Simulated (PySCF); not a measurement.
C3H7NO2.
Atom-mapped SMILES: `[CH3:1][CH2:2][CH2:3][N+:4](=[O:5])[O-:6]` (hydrogens: H7, H8, H9 on C1; H10, H11 on C2; H12, H13 on C3)

Level of theory: PySCF, PBE0-D3(BJ)/def2-SVP geometry optimisation, gas phase.

(1) What internal coordinates does the optimisation give?

Results:

(1) 
| bond | length (bohr) |
| --- | --- |
| C1–C2 | 2.873 |
| C2–C3 | 2.857 |
| C3–N4 | 2.839 |
| N4=O5, N4–O6 | 2.283 |
| C1–H7, C1–H8, C1–H9 | 2.080 |
| C2–H10, C2–H11 | 2.081 |
| C3–H12, C3–H13 | 2.077 |

Bonds in one row agree within 0.02 bohr and their mean is given. A selection of angles:
| angle | degrees |
| --- | --- |
| C2–C1–H7 | 110.9 |
| H7–C1–H8 | 107.7 |
| C1–C2–C3 | 113.7 |
| C1–C2–H10 | 110.4 |
| C3–C2–H10 | 106.9 |
| H10–C2–H11 | 106.7 |
| C2–C3–N4 | 112.6 |
| C2–C3–H12 | 113.6 |
| C2–C3–H13 | 111.9 |
| N4–C3–H12 | 105.2 |
| N4–C3–H13 | 104.4 |
| H12–C3–H13 | 108.4 |
| C3–N4–O5 | 117.5 |
| O5–N4–O6 | 125.7 |

Torsions: C1–C2–C3–N4 64° (synclinal); C2–C3–N4–O5 34° (synclinal). The mirror-image conformer, all signs reversed, is as good.

Of the pairs four or more bonds apart, O5···H11 is among the closest relative to their van der Waals radii: 2.52 Å, 93 % of the sum of Bondi's values. N4 (nitro nitrogen) is planar (angles 125.7°, 117.5° and 116.8°, sum 360.0°, 0.01 Å off the plane of its three neighbours).

Point group: C1 (no symmetry element, even within 0.4 Å). No frequency check. One conformer, not necessarily the lowest.

The run took 81 s of wall time on Arm Neoverse V1, one thread, shared host, and the process peaked at 0.52 GiB of memory. This is the geometry optimisation.
